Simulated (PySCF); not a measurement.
# AlH3Cl− (SMILES [H][Al-]([H])([H])[Cl]) at CCSD(T)/STO-3G

What is the vertical singlet–triplet gap of AlH3Cl− at CCSD(T)/STO-3G? The job is set up through a Python script.

Program for the calculation: PySCF 2.14.0.

11 further runs of the same task are left out: 2 that didn't finish, 9 set aside as unsound or not needed.

## 1. The structure to begin with

AlH3Cl− has 5 atoms, charge -1, and is taken as a singlet. SMILES: `[H][Al-]([H])([H])[Cl]`. The shape comes from GFN2-xTB, which is rough for such elements, and wasn't checked as a minimum.

Bond lengths: Al1–Cl2 2.096 Å, Al1–H3 1.609 Å, Al1–H4 1.608 Å, Al1–H5 1.609 Å. Angles: Cl2–Al1–H3 107.0°, Cl2–Al1–H4 107.2°, Cl2–Al1–H5 107.4°, H3–Al1–H4 111.6°, H3–Al1–H5 111.7°, H4–Al1–H5 111.8°.

## 2. A single-point energy at CCSD(T)/STO-3G

File input.py:

```python
# [AlClH3]-
from pyscf import gto, cc

mol = gto.M(
    atom='''
Al    -0.002450     0.000420    -0.134210
Cl     0.013850    -0.018360     1.961810
H      1.532100     0.011680    -0.616990
H     -0.775390     1.334390    -0.590440
H     -0.768110    -1.328130    -0.620160
''',
    max_memory=1860,
    verbose=3,
    basis='sto-3g',
    spin=0,
    charge=-1,
)

myscf = mol.RHF()
myscf.conv_tol = 1e-10
myscf.kernel()
if not myscf.converged:
    myscf = myscf.newton().run(myscf.mo_coeff, myscf.mo_occ)

mycc = cc.CCSD(myscf, frozen=10)
mycc.kernel()
e_t = mycc.ccsd_t()
e_final = mycc.e_tot + e_t
print('E(%s) = %.9f' % ('CCSD(T)', e_final))
```

The run is started by

```
OMP_NUM_THREADS=1 python input.py
```

The program printed:

```text
converged SCF energy = -695.309595832716
E(CCSD) = -695.3616901889318  E_corr = -0.0520943562162213
CCSD(T) correction = -0.000338756355089619
E(CCSD(T)) = -695.362028945
```

It took 1.2 s on 1 thread of Intel Xeon Platinum 8259CL at 2.50GHz (Skylake/Cascade Lake), shared host; peak memory 0.12 GiB.

## 3. The triplet, same level

File mol.xyz:

```xyz
5

Al    -0.002450     0.000420    -0.134210
Cl     0.013850    -0.018360     1.961810
H      1.532100     0.011680    -0.616990
H     -0.775390     1.334390    -0.590440
H     -0.768110    -1.328130    -0.620160
```

File job.py:

```python
from pyscf import gto, scf, cc

system = gto.M(
    atom='mol.xyz',
    basis='sto-3g',
    max_memory=1860,
    verbose=4,
    charge=-1,
    spin=2,
)

mf = scf.UHF(system)
mf.conv_tol = 1e-10
mf.kernel()
if not mf.converged:
    mf = mf.newton().run(mf.mo_coeff, mf.mo_occ)

mycc = cc.CCSD(mf, frozen=10)
mycc.kernel()
e_t = mycc.ccsd_t()
e_tot = mycc.e_tot + e_t
print('E(%s) = %.9f' % ('CCSD(T)', e_tot))
```

The run is started by

```
OMP_NUM_THREADS=1 python job.py
```

The program printed:

```text
PySCF version 2.14.0

[... 41 lines left out ...]
WARN: HOMO 0.297471776119286 >= LUMO -0.312609128964192
[... 11 lines left out ...]
WARN: HOMO 0.390302900790792 >= LUMO 0.282336645199429
[... 11 lines left out ...]
WARN: HOMO 0.360985519652114 >= LUMO 0.330165709401368
[... 48 lines left out ...]
converged SCF energy = -694.881818799835  <S^2> = 2.0029947  2S+1 = 3.0019958
[... 51 lines left out ...]
UCCSD converged
[... 2 lines left out ...]
E(CCSD(T)) = -694.929261248
```

Run time: 1.6 s. Hardware: 1 thread of Intel Xeon Platinum 8259CL at 2.50GHz (Skylake/Cascade Lake), shared host; peak memory 0.1 GiB.

## 4. Summary of results

At CCSD(T)/STO-3G, 10 core orbitals frozen:

```
                                                           quantity          value
                                              singlet: total energy  -695.36203 Eh
                       singlet: HOMO energy (Hartree–Fock orbitals)       -2.13 eV
                       singlet: LUMO energy (Hartree–Fock orbitals)       20.18 eV
     singlet: HOMO–LUMO gap (to an unbound level, set by the basis)       22.31 eV
              singlet: correlation energy (10 core orbitals frozen)      -52.4 mEh
                                            singlet: (T) correction      -0.34 mEh
                                             singlet: T1 diagnostic          0.006
                                              triplet: total energy  -694.92926 Eh
triplet: HOMO energy (Hartree–Fock orbitals) (highest over α and β)        9.31 eV
 triplet: LUMO energy (Hartree–Fock orbitals) (lowest over α and β)        9.78 eV
              triplet: correlation energy (10 core orbitals frozen)      -47.4 mEh
                                            triplet: (T) correction      -1.20 mEh
                         triplet: ⟨S²⟩ of the reference determinant          2.003
                                             triplet: T1 diagnostic          0.046
                   vertical energy of the triplet above the singlet      11.776 eV
```

In words: At this shape the triplet lies 11.78 eV (1136 kJ/mol) above the singlet. For an anion a state so high probably lies above electron detachment. In a minimal basis such a difference can be off by several eV, whatever the method. The triples (singlet) make up 0.6 % of the correlation energy. The T1 diagnostic (triplet) of 0.046 is above the customary mark for such species, so a single reference may not serve. The triples (triplet) make up 2.5 % of the correlation energy. The HOMO (triplet) lies at positive energy, 9.31 eV: the electron is unbound at this level or held by a compact basis; values depend on the basis.
